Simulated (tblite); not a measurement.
C₃H₄NO (doublet state).
Geometry (GFN2-xTB, Å), atoms numbered from 1 in this order:
```
atom  x, y, z in Å
N1     2.351   -0.583    0.924
C2     1.458   -0.059    0.441
C3     0.314    0.570   -0.159
C4    -0.929   -0.349   -0.119
O5    -2.024    0.125   -0.638
H6     0.542    0.823   -1.199
H7     0.091    1.502    0.370
H8    -1.113   -0.683    0.937
H9    -0.676   -1.340   -0.583
```

Method: GFN2-xTB as coded in tblite; computed harmonic values from a numerical Hessian at the method's own geometry, unscaled. Against measured fundamentals such values can be off by several per cent, at times by over 20. One conformer, not necessarily the lowest. Open shells enter through the occupations alone, without spin polarisation, and single modes of such species can be off by tens of per cent.

Harmonic wavenumbers (cm⁻¹): 66.8, 162.2, 379.1, 419.3, 525.1, 601.4, 825.2, 973.1, 1011.0, 1043.7, 1119.2, 1201.9, 1226.8, 1273.5, 1344.2, 1402.7, 2411.3, 2535.7, 2635.4, 2956.1, 2970.7.

A = 27077, B = 2473, C = 2330 MHz; mass 70.029 u (most abundant isotopes); point group Cs, symmetry number 1; spin multiplicity 2.

Task: What is the zero-point energy?

Result: Half the sum of the wavenumbers: 13542 cm⁻¹ = 38.72 kcal/mol.

Task: Give the ideal-gas entropy at 400 K and 1 bar in the rigid-rotor, harmonic-oscillator model (classical rotation).

Result: Translation 40.14, rotation 26.01, vibration 14.50, spin (R ln 2) 1.38: S = 82.0 cal/(mol K).

Task: And Cp and H(400 K) − H(0)?

Result: Cp = 24.06 cal/(mol K), of which vibrations give 16.11 (their classical limit is 21 R = 41.7); H(400 K) − H(0) = 6.28 kcal/mol without the zero-point energy, 3.10 from vibrations.

Task: Which modes carry the vibrational entropy at 400 K?

Result: 66.8 cm⁻¹: 4.83; 162.2 cm⁻¹: 3.09; 379.1 cm⁻¹: 1.52; 419.3 cm⁻¹: 1.35; 525.1 cm⁻¹: 0.99; 601.4 cm⁻¹: 0.80 cal/(mol K); the other 15 give 1.92 together.

Task: What must be added to the electronic energy to get the Gibbs energy at 400 K and 1 bar?

Result: ZPE + [H(400 K) − H(0)] − T·S = 38.72 + 6.28 − 32.81 = 12.19 kcal/mol.

Task: How do the functions run with temperature in this model?

Result: 
```tsv
T (K)	S (cal/(mol K))	Cp (cal/(mol K))	H − H(0) (kcal/mol)	G − H(0) (kcal/mol)	ln q(vib)
50	52.1	9.8	0.43	-2.17	0.17
100	59.5	11.6	0.97	-4.97	0.59
298.15	75.6	19.7	4.05	-18.50	2.41
373.15	80.4	23.0	5.65	-24.35	3.13
500	87.8	27.7	8.87	-35.03	4.38
750	100.4	34.4	16.70	-58.60	6.82
1000	110.9	38.7	25.86	-85.05	9.15
```

q(vib) and H(0) count from the zero-point level.

Hindered rotation and anharmonicity are outside this model. Other conformers, if any are populated, would add a mixing term that is left out.

The GFN2-xTB harmonic vibrations run behind this (9 atoms in its input) took 0.19 s (wall time) on one thread of Arm Neoverse N1. The host was shared, so the time is rough.
